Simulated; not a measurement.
Cubic perovskite KNbO3 (cubic high-temperature phase) was calculated with r²SCAN (PAW).

Settings: plane-wave cutoff 560 eV, 8×8×8 k mesh, Fermi–Dirac smearing 0.01 eV, no spin polarisation, scalar-relativistic PAW data made under PBE.

Cell (relaxed at this level):

```xyz
5
Lattice="3.9963 0.0000 0.0000 0.0000 3.9963 0.0000 0.0000 0.0000 3.9963" Properties=species:S:1:pos:R:3 pbc="T T T"
K      0.0000     0.0000     0.0000
Nb     1.9981     1.9981     1.9981
O      1.9981     0.0000     1.9981
O      0.0000     1.9981     1.9981
O      1.9981     1.9981     0.0000
```

**Question.** Give the computed bulk modulus B0, band gap, smallest direct gap on the k points sampled and pressure derivative B′ of the bulk modulus.

**Answer.** 
- bulk modulus B0 = 195 GPa
- band gap = 1.95 eV
- smallest direct gap on the k points sampled = 2.63 eV
- pressure derivative B′ of the bulk modulus = 4.4

Note: the relaxation could not lower the start's symmetry, so the cell can be a saddle point above a distorted one.

Spin–orbit coupling is not included.

Computed values are for the static lattice.

It cost around 100 core-seconds (rough) of CPU time.
